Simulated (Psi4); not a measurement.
# SCAN/cc-pVTZ-DK (sfX2C, sweep point 2) run of C2HNa (SMILES C#[C][Na])

Aim: the vertical ionisation energy of C2HNa at SCAN/cc-pVTZ-DK (sfX2C, sweep point 2), from 2 runs. 

The results are computed with Psi4 1.11.

### 1 Starting point

The species is C2HNa (4 atoms), meant as a singlet with charge 0. As SMILES, `C#[C][Na]`. Geometry: relaxed at PBE0-D4/def2-TZVP.

Bond lengths: C1–C2 1.222 Å, C2–Na3 2.213 Å, C1–H4 1.067 Å. Angles: C1–C2–Na3 180.0°, C2–C1–H4 180.0°.

### 2 The energy at SCAN/cc-pVTZ-DK (sfX2C, sweep point 2)

File c2hna.dat:

```
memory 1600 mb

molecule {
  C     -0.068600     0.869500    -0.131400
  C      0.043900    -0.335200     0.040400
  Na     0.247400    -2.516600     0.351600
  H     -0.167300     1.921800    -0.281000
  symmetry c1
}

set {
  puream               true
  scf_type             pk
  dft_radial_points    99
  dft_spherical_points 590
  relativistic         x2c
}

e, wfn = energy("scan/cc-pVTZ-DK", return_wfn=True)
```

Command:

```console
$ psi4 -n 1 c2hna.dat c2hna.out
```

c2hna.out:

```text
[...]
  Running in c1 symmetry.
[...]
  Nuclear repulsion =   47.193384111832209
[...]
  Multiplicity = 1
[...]
  Nalpha       = 12
  Nbeta        = 12
[...]
    Number of basis functions: 108
[...]
    WARNING: The X2C and Dirac Hamiltonians have substatially different eigenvalues!
             This is probably caused by the recontraction of the basis set.
[...]
   @RKS iter   1:  -238.88059564301517   -3.09593e-01   7.29965e-03 ADIIS/DIIS
[...]
   @RKS iter   9:  -239.24719705111630   -1.48468e-08   1.53389e-07 DIIS
[...]
    Orbital Energies [Eh]
    ---------------------
    Doubly Occupied:
       1A    -38.289321     2A     -9.949660     3A     -9.939120
       4A     -2.195259     5A     -1.104458     6A     -1.104458
       7A     -1.099315     8A     -0.619534     9A     -0.428494
      10A     -0.213198    11A     -0.178205    12A     -0.178205
[...]
  @RKS Final Energy:  -239.24719705111630
   => Energetics <=
    Nuclear Repulsion Energy =             47.1933841118322093
    One-Electron Energy =                -425.7135098048349846
    Two-Electron Energy =                 164.8962805846933009
    DFT Exchange-Correlation Energy =     -25.6233519428068135
    Empirical Dispersion Energy =           0.0000000000000000
    VV10 Nonlocal Energy =                  0.0000000000000000
    Total Energy =                       -239.2471970511163022
[...]
 Multipole Moments:
 ------------------------------------------------------------------------------------
     Multipole            Electronic (a.u.)      Nuclear  (a.u.)        Total (a.u.)
 ------------------------------------------------------------------------------------
 L = 1.  Multiply by 2.5417464519 to convert [e a0] to [Debye]
 Dipole X            :          0.6649528           -0.3884536            0.2764993
 Dipole Y            :         -7.1243265            4.1574887           -2.9668378
 Dipole Z            :          1.0160919           -0.5925617            0.4235302
 Magnitude           :                                                    3.0096439
[...]
```

Wall time 18 s (1 thread of Intel Xeon 6975P-C (Granite Rapids), shared host); peak memory 0.87 GiB.

### 3 The doublet cation, same level

File calc.in:

```
memory 1600 MB

molecule mol {
  1 2
  C     -0.068600     0.869500    -0.131400
  C      0.043900    -0.335200     0.040400
  Na     0.247400    -2.516600     0.351600
  H     -0.167300     1.921800    -0.281000
  symmetry c1
}

set {
  reference uks
  puream true
  scf_type pk
  dft_radial_points 99
  dft_spherical_points 590
  maxiter 150
  relativistic x2c
}

result, w = energy("scan/cc-pVTZ-DK", return_wfn=True)
```

Command:

```console
$ psi4 -i calc.in -o calc.out -n 1
```

calc.out:

```text
[...]
  Running in c1 symmetry.
[...]
  Nuclear repulsion =   47.193384111832209
[...]
  Multiplicity = 2
[...]
  Nalpha       = 12
  Nbeta        = 11
[...]
    Number of basis functions: 108
[...]
    WARNING: The X2C and Dirac Hamiltonians have substatially different eigenvalues!
             This is probably caused by the recontraction of the basis set.
[...]
   @UKS iter   1:  -238.81973124398891   -2.48728e-01   4.48320e-03 ADIIS/DIIS
[...]
   @UKS iter   9:  -238.94608084596771   -6.76542e-08   6.52691e-07 DIIS
[...]
   @S^2 Observed:                7.548842651E-01
[...]
    Orbital Energies [Eh]
    ---------------------
    Alpha Occupied:
       1A    -38.486687     2A    -10.295412     3A    -10.271706
       4A     -2.390961     5A     -1.300000     6A     -1.299750
       7A     -1.296737     8A     -0.979289     9A     -0.731746
      10A     -0.542082    11A     -0.506204    12A     -0.489965
    Alpha Virtual:
      13A     -0.239250    14A     -0.202427    15A     -0.174064
      16A     -0.103694    17A     -0.099684    18A     -0.097380
      19A     -0.077151    20A     -0.048439    21A     -0.036397
      22A     -0.034665    23A     -0.018061    24A      0.004690
      25A      0.004753    26A      0.011760    27A      0.016876
[...]
  @UKS Final Energy:  -238.94608084596771
   => Energetics <=
    Nuclear Repulsion Energy =             47.1933841118322093
    One-Electron Energy =                -419.3169798443722698
    Two-Electron Energy =                 158.5746989326303549
    DFT Exchange-Correlation Energy =     -25.3971840460579941
    Empirical Dispersion Energy =           0.0000000000000000
    VV10 Nonlocal Energy =                  0.0000000000000000
    Total Energy =                       -238.9460808459677139
[...]
 Multipole Moments:
 ------------------------------------------------------------------------------------
     Multipole            Electronic (a.u.)      Nuclear  (a.u.)        Total (a.u.)
 ------------------------------------------------------------------------------------
 L = 1.  Multiply by 2.5417464519 to convert [e a0] to [Debye]
 Dipole X            :          0.4649142           -0.3884536            0.0764606
 Dipole Y            :         -4.9766629            4.1574887           -0.8191741
 Dipole Z            :          0.7093614           -0.5925617            0.1167997
 Magnitude           :                                                    0.8309841
[...]
```

It took 25 s on 1 thread of Intel Xeon 6975P-C (Granite Rapids), shared host; peak memory 0.87 GiB.

### 4 Outcome

At SCAN/cc-pVTZ-DK (sfX2C, sweep point 2):

| quantity | value |
| --- | --- |
| singlet C2HNa: total energy | -239.24720 Eh |
| singlet C2HNa: dipole moment | 7.65 D |
| singlet C2HNa: HOMO energy | -4.85 eV |
| singlet C2HNa: LUMO energy | -1.29 eV |
| singlet C2HNa: HOMO–LUMO gap | 3.56 eV |
| doublet cation: total energy | -238.94608 Eh |
| doublet cation: HOMO energy (highest over α and β) | -13.08 eV |
| doublet cation: LUMO energy (lowest over α and β) | -11.68 eV |
| doublet cation: ⟨S²⟩ | 0.755 |
| vertical ionisation energy (to the doublet cation) | 8.194 eV |

Removing an electron at fixed nuclei costs 8.19 eV (189 kcal/mol). −ε(HOMO) before ionisation, 4.85 eV, is 3.34 eV below this ionisation energy.
